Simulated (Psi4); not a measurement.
# BH2SO (SMILES O[B]S) at UB3LYP/def2-TZVPD (sweep point 3)

What is the vertical electron affinity of BH2SO at UB3LYP/def2-TZVPD (sweep point 3)? 

Program for the calculation: Psi4 1.11.

4 further runs of the same task are left out: 4 set aside as unsound or not needed.

## Step 1: Starting point

The species is BH2SO (5 atoms), meant as a doublet with charge 0. As SMILES, `O[B]S`. Geometry: relaxed at PBE0-D4/def2-TZVP. This is a higher conformer, about 7 kJ/mol above the lowest found by a separate search.

Bond lengths: O1–B2 1.334 Å, B2–S3 1.785 Å, O1–H4 0.966 Å, S3–H5 1.356 Å. Angles: O1–B2–S3 132.0°, B2–O1–H4 116.7°, B2–S3–H5 99.8°.

## Step 2: The energy at UB3LYP/def2-TZVPD (sweep point 3)

Input file bh2os.in:

```
memory 1600 mb

molecule geom {
  0 2
  O     -1.294700    -0.054700    -0.435600
  B     -0.454300     0.825600     0.109700
  S      1.253800     0.694200     0.611100
  H     -0.947100    -0.940000    -0.604700
  H      1.492100    -0.598600     0.278200
  units angstrom
  symmetry c1
}

set globals {
  reference            uks
  puream               true
  scf_type             pk
  dft_radial_points    35
  dft_spherical_points 110
  maxiter              150
}

e_tot, wfn = energy("b3lyp/def2-TZVPD", return_wfn=True)
```

Command:

```console
$ psi4 bh2os.in bh2os.out -n 1
```

bh2os.out:

```text
Psi4 1.11 release

   => Loading Basis Set <=

    Name: DEF2-TZVPD
    Role: ORBITAL
    Keyword: BASIS

         ---------------------------------------------------------
                                   SCF
                              UKS Reference
                        1 Threads,   1525 MiB Core
         ---------------------------------------------------------

  ==> Geometry <==

    Molecular point group: c1
    Full point group: C1

    Geometry (in Angstrom), charge = 0, multiplicity = 2:

       Center              X                  Y                   Z               Mass
    ------------   -----------------  -----------------  -----------------  -----------------
         O           -1.539416003456    -0.527856491066    -0.656111325639    15.994914619570
         B           -0.699016003456     0.352443508934    -0.110811325639    11.009305360000
         S            1.009083996544     0.221043508934     0.390588674361    31.972071174400
         H           -1.191816003456    -1.413156491066    -0.825211325639     1.007825032230
         H            1.247383996544    -1.071756491066     0.057688674361     1.007825032230

  Running in c1 symmetry.

  Rotational constants: A =      2.59451  B =      0.17654  C =      0.16530 [cm^-1]
  Rotational constants: A =  77781.41457  B =   5292.66322  C =   4955.46678 [MHz]
  Nuclear repulsion =   80.849772422660863

  Charge       = 0
  Multiplicity = 2
  Electrons    = 31
  Nalpha       = 16
  Nbeta        = 15

  ==> Algorithm <==

  SCF Algorithm Type is PK.
  DIIS enabled.
  MOM disabled.
  Fractional occupation disabled.
  Guess Type is SAD.
  Energy threshold   = 1.00e-06
  Density threshold  = 1.00e-06
  Integral threshold = 1.00e-12

  ==> Primary Basis <==

  Basis Set: DEF2-TZVPD
    Blend: DEF2-TZVPD
    Number of shells: 53
    Number of basis functions: 141
    Number of Cartesian functions: 159
    Spherical Harmonics?: true
    Max angular momentum: 3

  ==> DFT Potential <==

   => LibXC <=

    Version 7.1.2

   => Composite Functional: B3LYP <=

    B3LYP Hyb-GGA Exchange-Correlation Functional

    Deriv               =              1
    GGA                 =           TRUE
    Meta                =          FALSE

    Exchange Hybrid     =           TRUE
    MP2 Hybrid          =          FALSE

   => Exchange Functionals <=

    0.0800   Slater exchange
    0.7200         Becke 88

   => Exact (HF) Exchange <=

    0.2000               HF

   => Correlation Functionals <=

    0.1900   Vosko, Wilk & Nusair (VWN5_RPA)
    0.8100   Lee, Yang & Parr

   => LibXC Density Thresholds  <==

    XC_HYB_GGA_XC_B3LYP:  1.00E-15

   => Molecular Quadrature <=

    Radial Scheme          =       TREUTLER
    Pruning Scheme         =           NONE
    Nuclear Scheme         =       TREUTLER

    Blocking Scheme        =         OCTREE
    BS radius alpha        =              1
    Pruning alpha          =              1
    Radial Points          =             35
    Spherical Points       =            110
    Total Points           =          19023
    Total Blocks           =            191
    Max Points             =            247
    Max Functions          =            139
    Weights Tolerance      =       1.00E-15

  ==> Integral Setup <==

  Using in-core PK algorithm.
   Calculation information:
      Number of atoms:                   5
      Number of AO shells:              53
      Number of primitives:             89
      Number of atomic orbitals:       159
      Number of basis functions:       141

      Integral cutoff                 1.00e-12
      Number of threads:                 1

  Performing in-core PK
  Using 100230132 doubles for integral storage.
  We computed 972854 shell quartets total.
  Whereas there are 1024596 unique shell quartets.

  ==> DiskJK: Disk-Based J/K Matrices <==

    J tasked:                  Yes
    K tasked:                  Yes
    wK tasked:                  No
    Memory [MiB]:             1073
    Schwarz Cutoff:          1E-12

  Cached 100.0% of DFT collocation blocks in 0.070 [GiB].

  Minimum eigenvalue in the overlap matrix is 6.7455911124E-05.
  Reciprocal condition number of the overlap matrix is 7.7592322218E-06.
    Using symmetric orthogonalization.

  ==> Pre-Iterations <==

  SCF Guess: Superposition of Atomic Densities via on-the-fly atomic UHF (no occupation information).

   -------------------------
    Irrep   Nso     Nmo
   -------------------------
     A        141     141
   -------------------------
    Total     141     141
   -------------------------

  ==> Iterations <==

                        Total Energy        Delta E     RMS |[F,P]|

   @UKS iter SAD:  -499.11444423456231   -4.99114e+02   0.00000e+00
   @UKS iter   1:  -499.31359863188283   -1.99154e-01   5.77696e-03 ADIIS/DIIS
   @UKS iter   2:  -498.88755589192169    4.26043e-01   9.08293e-03 ADIIS/DIIS
   @UKS iter   3:  -499.53451629528536   -6.46960e-01   1.41560e-03 ADIIS/DIIS
   @UKS iter   4:  -499.54942891036762   -1.49126e-02   3.55841e-04 ADIIS/DIIS
   @UKS iter   5:  -499.55060064464266   -1.17173e-03   8.40857e-05 DIIS
   @UKS iter   6:  -499.55068893271834   -8.82881e-05   2.30003e-05 DIIS
   @UKS iter   7:  -499.55069445448754   -5.52177e-06   7.54931e-06 DIIS
   @UKS iter   8:  -499.55069513133918   -6.76852e-07   2.30853e-06 DIIS
   @UKS iter   9:  -499.55069521295042   -8.16112e-08   5.93898e-07 DIIS
  Energy and wave function converged.

  ==> Post-Iterations <==

   Electrons on quadrature grid:
      Nalpha   =   15.9997585606 ; deviation = -2.414e-04
      Nbeta    =   14.9997705725 ; deviation = -2.294e-04
      Ntotal   =   30.9995291332 ; deviation = -4.709e-04

   @Spin Contamination Metric:   2.644366316E-03
   @S^2 Expected:                7.500000000E-01
   @S^2 Observed:                7.526443663E-01
   @S   Expected:                5.000000000E-01
   @S   Observed:                5.000000000E-01

    Orbital Energies [Eh]
    ---------------------

    Alpha Occupied:

       1A    -88.873010     2A    -19.178817     3A     -7.951176
       4A     -6.817817     5A     -5.913735     6A     -5.909386
       7A     -5.906804     8A     -1.064413     9A     -0.758818
      10A     -0.600038    11A     -0.475454    12A     -0.442135
      13A     -0.405073    14A     -0.353834    15A     -0.290279
      16A     -0.211414

    Alpha Virtual:

      17A     -0.023261    18A     -0.019462    19A      0.002696
      20A      0.014377    21A      0.027639    22A      0.033948
      23A      0.055219    24A      0.068187    25A      0.079609
      26A      0.094783    27A      0.100697    28A      0.102437
      29A      0.116341    30A      0.149250    31A      0.166314
      32A      0.166952    33A      0.182116    34A      0.196750
      35A      0.201872    36A      0.211072    37A      0.214903
      38A      0.227049    39A      0.234322    40A      0.237296
      41A      0.262549    42A      0.264329    43A      0.267374
      44A      0.281723    45A      0.304345    46A      0.307925
      47A      0.319819    48A      0.354234    49A      0.372792
      50A      0.402429    51A      0.429905    52A      0.448832
      53A      0.452018    54A      0.467118    55A      0.468416
      56A      0.505823    57A      0.516064    58A      0.543317
      59A      0.543834    60A      0.562585    61A      0.607561
      62A      0.625718    63A      0.645970    64A      0.658660
      65A      0.676593    66A      0.731502    67A      0.766731
      68A      0.769803    69A      0.785352    70A      0.843313
      71A      0.895892    72A      0.901980    73A      0.973901
      74A      1.014702    75A      1.047930    76A      1.054620
      77A      1.181514    78A      1.255137    79A      1.296209
      80A      1.407350    81A      1.441766    82A      1.491266
      83A      1.528406    84A      1.548760    85A      1.573340
      86A      1.575981    87A      1.592965    88A      1.594791
      89A      1.625299    90A      1.638519    91A      1.694735
      92A      1.781696    93A      1.784339    94A      1.842579
      95A      1.865903    96A      1.883365    97A      1.920647
      98A      1.951613    99A      1.994902   100A      2.006515
     101A      2.045388   102A      2.060353   103A      2.146102
     104A      2.153621   105A      2.190795   106A      2.226470
     107A      2.262707   108A      2.385938   109A      2.437553
     110A      2.473532   111A      2.493465   112A      2.618723
     113A      2.709308   114A      2.713332   115A      2.801762
     116A      2.840406   117A      2.934968   118A      3.016513
     119A      3.016610   120A      3.175543   121A      3.414810
     122A      3.704136   123A      3.987844   124A      5.191859
     125A      5.254021   126A      5.455943   127A      5.581514
     128A      5.616591   129A      5.797320   130A      6.257790
     131A      6.445105   132A      6.620446   133A      6.681856
     134A      6.955051   135A      7.132345   136A      8.966977
     137A      9.081284   138A      9.446158   139A     14.461784
     140A     19.491726   141A     43.865371

    Beta Occupied:

       1A    -88.872560     2A    -19.177864     3A     -7.950541
       4A     -6.806515     5A     -5.913404     6A     -5.908369
       7A     -5.906539     8A     -1.062015     9A     -0.752649
      10A     -0.590877    11A     -0.464736    12A     -0.435067
      13A     -0.402788    14A     -0.348539    15A     -0.288932

    Beta Virtual:

      16A     -0.080098    17A     -0.011860    18A     -0.000168
      19A      0.007774    20A      0.015801    21A      0.032451
      22A      0.033502    23A      0.057051    24A      0.068537
      25A      0.079160    26A      0.099102    27A      0.101554
      28A      0.103648    29A      0.121545    30A      0.152620
      31A      0.168279    32A      0.172801    33A      0.190625
      34A      0.198714    35A      0.204072    36A      0.217936
      37A      0.218274    38A      0.231636    39A      0.238360
      40A      0.242242    41A      0.265332    42A      0.268392
      43A      0.275693    44A      0.284596    45A      0.304191
      46A      0.310493    47A      0.322223    48A      0.355503
      49A      0.377983    50A      0.409827    51A      0.435682
      52A      0.452176    53A      0.453224    54A      0.467198
      55A      0.471503    56A      0.519521    57A      0.524384
      58A      0.544746    59A      0.548598    60A      0.564966
      61A      0.611776    62A      0.642763    63A      0.648845
      64A      0.671332    65A      0.685902    66A      0.739030
      67A      0.769644    68A      0.772460    69A      0.793869
      70A      0.854242    71A      0.911525    72A      0.935283
      73A      0.979178    74A      1.018014    75A      1.055956
      76A      1.065194    77A      1.202788    78A      1.263911
      79A      1.303670    80A      1.411687    81A      1.448409
      82A      1.498595    83A      1.530998    84A      1.565170
      85A      1.580052    86A      1.583078    87A      1.597405
      88A      1.601320    89A      1.628019    90A      1.652310
      91A      1.701026    92A      1.789474    93A      1.789505
      94A      1.854046    95A      1.881788    96A      1.905663
      97A      1.945675    98A      1.993151    99A      2.014075
     100A      2.029825   101A      2.055236   102A      2.072828
     103A      2.163237   104A      2.168619   105A      2.200262
     106A      2.241427   107A      2.283500   108A      2.394335
     109A      2.451723   110A      2.477613   111A      2.513137
     112A      2.632727   113A      2.725952   114A      2.727165
     115A      2.815212   116A      2.849820   117A      2.941137
     118A      3.021374   119A      3.027136   120A      3.183070
     121A      3.427795   122A      3.708683   123A      3.992670
     124A      5.193397   125A      5.255674   126A      5.457175
     127A      5.583554   128A      5.618842   129A      5.802651
     130A      6.260578   131A      6.447108   132A      6.623094
     133A      6.682890   134A      6.956707   135A      7.137091
     136A      8.967430   137A      9.081600   138A      9.448043
     139A     14.477434   140A     19.493017   141A     43.866523

    Final Occupation by Irrep:
              A
    DOCC [    15 ]
    SOCC [     1 ]
    NA   [    16 ]
    NB   [    15 ]

  @UKS Final Energy:  -499.55069521295042

   => Energetics <=

    Nuclear Repulsion Energy =             80.8497724226608625
    One-Electron Energy =                -848.2477652613486043
    Two-Electron Energy =                 299.3976857025394338
    DFT Exchange-Correlation Energy =     -31.5503880768021112
    Empirical Dispersion Energy =           0.0000000000000000
    VV10 Nonlocal Energy =                  0.0000000000000000
    Total Energy =                       -499.5506952129504157

  UHF NO Occupations:
  HONO-2 :   14  A 1.9995508
  HONO-1 :   15  A 1.9993097
  HONO-0 :   16  A 1.0000000
  LUNO+0 :   17  A 0.0006903
  LUNO+1 :   18  A 0.0004492
  LUNO+2 :   19  A 0.0000766
  LUNO+3 :   20  A 0.0000450

Computation Completed

Properties will be evaluated at   0.000000,   0.000000,   0.000000 [a0]

Properties computed using the SCF density matrix

 Multipole Moments:

 ------------------------------------------------------------------------------------
     Multipole            Electronic (a.u.)      Nuclear  (a.u.)        Total (a.u.)
 ------------------------------------------------------------------------------------

 L = 1.  Multiply by 2.5417464519 to convert [e a0] to [Debye]
 Dipole X            :         -0.4967799            0.7379454            0.2411655
 Dipole Y            :          1.7773038           -2.6623430           -0.8850392
 Dipole Z            :          0.4037596           -0.6066986           -0.2029391
 Magnitude           :                                                    0.9394889

 ------------------------------------------------------------------------------------

	total time  =          6 seconds =       0.10 minutes

    Psi4 run time: 0:00:06.29
```

Run time: 7.2 s. Hardware: 1 thread of AMD EPYC 9R45 (Zen 5), shared host; peak memory 1 GiB.

(Part 1 of 2 ends here.)
